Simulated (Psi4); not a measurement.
# SiH4O2 (SMILES O[SiH2]O): PBE/def2-SVPD

Aim: the vertical ionisation energy of SiH4O2 at PBE/def2-SVPD, from 2 runs. 

The calculation is run with Psi4 1.11.

1 further run of the same task is left out (set aside as unsound or not needed).

## 1. The structure to begin with

SiH4O2: 7 atoms, total charge 0, spin state singlet. SMILES: `O[SiH2]O`. Geometry: relaxed at PBE0-D4/def2-TZVP. This is one conformer, not always the lowest.

Bond lengths: O1–Si2 1.642 Å, Si2–O3 1.642 Å, O1–H4 0.958 Å, Si2–H5 1.481 Å, Si2–H6 1.481 Å, O3–H7 0.958 Å. Angles: O1–Si2–O3 113.5°, O1–Si2–H5 111.5°, O1–Si2–H6 103.9°, O3–Si2–H5 103.9°, O3–Si2–H6 111.5°, Si2–O1–H4 117.7°, Si2–O3–H7 117.7°, H5–Si2–H6 112.9°.

## 2. Energy and forces at PBE/def2-SVPD

File calc.in:

```
memory 2.2 GB

molecule m {
  0 1
  O     -1.385150    -0.243860    -0.354380
  Si     0.051410     0.422210     0.079240
  O      1.274030    -0.668570     0.183160
  H     -1.456660    -0.615580    -1.234790
  H      0.526670     1.393040    -0.933360
  H     -0.229300     1.048860     1.391580
  H      1.219010    -1.336090     0.868560
  symmetry c1
}

set {
  basis                def2-SVPD
  puream               true
  e_convergence        1e-09
  d_convergence        1e-08
  scf_type             pk
  dft_radial_points    99
  dft_spherical_points 590
}

E, wfn = gradient("pbe", return_wfn=True)
oeprop(wfn, "MAYER_INDICES", "WIBERG_LOWDIN_INDICES", "DIPOLE")
```

The run is started by

```bash
psi4 calc.in calc.out -n 1
```

calc.out:

```text
[...]
  Running in c1 symmetry.
[...]
  Nuclear repulsion =  120.473951977127712
[...]
  Multiplicity = 1
[...]
  Nalpha       = 17
  Nbeta        = 17
[...]
    Number of basis functions: 102
[...]
   @RKS iter   1:  -441.51281108680513    1.48885e-02   1.00582e-02 ADIIS/DIIS
[...]
   @RKS iter  11:  -441.91942350242454   -1.50635e-11   2.63076e-09 DIIS
[...]
    Orbital Energies [Eh]
    ---------------------
    Doubly Occupied:
       1A    -65.449444     2A    -18.774261     3A    -18.774259
       4A     -5.092680     5A     -3.509257     6A     -3.507494
       7A     -3.505704     8A     -0.926406     9A     -0.907539
      10A     -0.532799    11A     -0.483911    12A     -0.384250
      13A     -0.355526    14A     -0.348433    15A     -0.293702
      16A     -0.285972    17A     -0.274009
[...]
  @RKS Final Energy:  -441.91942350242454
   => Energetics <=
    Nuclear Repulsion Energy =            120.4739519771277116
    One-Electron Energy =                -850.0336133024077299
    Two-Electron Energy =                 326.9437469466270159
    DFT Exchange-Correlation Energy =     -39.3035091237715619
    Empirical Dispersion Energy =           0.0000000000000000
    VV10 Nonlocal Energy =                  0.0000000000000000
    Total Energy =                       -441.9194235024245359
[...]
  -Total Gradient:
     Atom            X                  Y                   Z
    ------   -----------------  -----------------  -----------------
       1        0.022505481571     0.005978254843    -0.003203043525
       2       -0.002894782770    -0.023737008556    -0.004449728791
       3       -0.020619224113     0.009471111122     0.006113093550
       4        0.002371981040     0.005139717836     0.011179495893
       5       -0.002242041939    -0.003693905338     0.004148115160
       6        0.001503128549    -0.002378477003    -0.005289812529
       7       -0.000626182959     0.009206829059    -0.008500648841
[...]
 Multipole Moments:
 ------------------------------------------------------------------------------------
     Multipole            Electronic (a.u.)      Nuclear  (a.u.)        Total (a.u.)
 ------------------------------------------------------------------------------------
 L = 1.  Multiply by 2.5417464519 to convert [e a0] to [Debye]
 Dipole X            :         -0.1168249            0.0730497           -0.0437752
 Dipole Y            :         -0.9590535            0.5995835           -0.3594700
 Dipole Z            :         -0.1799113            0.1124927           -0.0674186
 Magnitude           :                                                    0.3683480
[...]
```

It took 25 s on 1 thread of AMD EPYC 7B13 (Zen 3), shared host; peak memory 0.96 GiB.

## 3. The doublet cation: the energy at UPBE/def2-SVPD

File h4o2si.dat:

```
memory 2200 MB

molecule {
  1 2
  O     -1.385150    -0.243860    -0.354380
  Si     0.051410     0.422210     0.079240
  O      1.274030    -0.668570     0.183160
  H     -1.456660    -0.615580    -1.234790
  H      0.526670     1.393040    -0.933360
  H     -0.229300     1.048860     1.391580
  H      1.219010    -1.336090     0.868560
  symmetry c1
}

set {
  reference uks
  puream true
  e_convergence 1e-09
  d_convergence 1e-08
  scf_type pk
  dft_radial_points 99
  dft_spherical_points 590
  maxiter 100
}

E, wfn = energy('pbe/def2-SVPD', return_wfn=True)
oeprop(wfn, 'WIBERG_LOWDIN_INDICES', 'QUADRUPOLE', 'MAYER_INDICES')
```

The run is started by

```bash
psi4 -i h4o2si.dat -o h4o2si.out -n 1
```

h4o2si.out:

```text
[...]
  Running in c1 symmetry.
[...]
  Nuclear repulsion =  120.473951977127712
[...]
  Multiplicity = 2
[...]
  Nalpha       = 17
  Nbeta        = 16
[...]
    Number of basis functions: 102
[...]
   @UKS iter   1:  -441.13251522743059    3.95184e-01   9.69786e-03 DIIS/ADIIS
[...]
   @UKS iter  15:  -441.52077211979196   -2.88196e-11   9.39488e-09 DIIS
[...]
   @S^2 Observed:                7.533775180E-01
[...]
    Orbital Energies [Eh]
    ---------------------
    Alpha Occupied:
       1A    -65.724757     2A    -19.054236     3A    -19.054229
       4A     -5.368595     5A     -3.785184     6A     -3.782736
       7A     -3.782388     8A     -1.197510     9A     -1.178421
      10A     -0.798650    11A     -0.746696    12A     -0.660852
      13A     -0.627771    14A     -0.608127    15A     -0.572268
      16A     -0.558640    17A     -0.551893
    Alpha Virtual:
      18A     -0.238369    19A     -0.225248    20A     -0.184355
      21A     -0.163047    22A     -0.158044    23A     -0.150179
      24A     -0.095753    25A     -0.083932    26A     -0.078064
[...]
  @UKS Final Energy:  -441.52077211979196
   => Energetics <=
    Nuclear Repulsion Energy =            120.4739519771277116
    One-Electron Energy =                -840.8781434762538538
    Two-Electron Energy =                 317.8437336264594251
    DFT Exchange-Correlation Energy =     -38.9603142471252468
    Empirical Dispersion Energy =           0.0000000000000000
    VV10 Nonlocal Energy =                  0.0000000000000000
    Total Energy =                       -441.5207721197919568
[...]
 Multipole Moments:
 ------------------------------------------------------------------------------------
     Multipole            Electronic (a.u.)      Nuclear  (a.u.)        Total (a.u.)
 ------------------------------------------------------------------------------------
 L = 1.  Multiply by 2.5417464519 to convert [e a0] to [Debye]
 Dipole X            :         -0.0575523            0.0730497            0.0154974
 Dipole Y            :         -0.4722108            0.5995835            0.1273727
 Dipole Z            :         -0.0885920            0.1124927            0.0239007
 Magnitude           :                                                    0.1305190
 L = 2.  Multiply by 1.3450342976 to convert [e a0^2] to [Debye ang]
 Quadrupole XX       :       -131.3610281          115.3769635          -15.9840647
 Quadrupole XY       :         14.3259058          -14.4608941           -0.1349883
[...]
```

Wall time 36 s (1 thread of AMD EPYC 7B13 (Zen 3), shared host); peak memory 0.97 GiB.

## 4. Results

Level: PBE/def2-SVPD.

| quantity | value |
| --- | --- |
| singlet SiH4O2: total energy | -441.91942 Eh |
| singlet SiH4O2: dipole moment | 0.94 D |
| singlet SiH4O2: HOMO energy | -7.46 eV |
| singlet SiH4O2: LUMO energy | -0.71 eV |
| singlet SiH4O2: HOMO–LUMO gap | 6.74 eV |
| singlet SiH4O2: largest force on an atom | 1.251 eV/Å |
| doublet cation: total energy | -441.52077 Eh |
| doublet cation: HOMO energy (highest over α and β) | -14.65 eV |
| doublet cation: LUMO energy (lowest over α and β) | -14.28 eV |
| doublet cation: ⟨S²⟩ | 0.753 |
| vertical ionisation energy (to the doublet cation) | 10.848 eV |

Removing an electron at fixed nuclei costs 10.85 eV (1047 kJ/mol). The largest force (singlet SiH4O2) is 1.25 eV/Å: the shape isn't a stationary point for this species at this level. −ε(HOMO) before ionisation, 7.46 eV, is 3.39 eV below this ionisation energy.
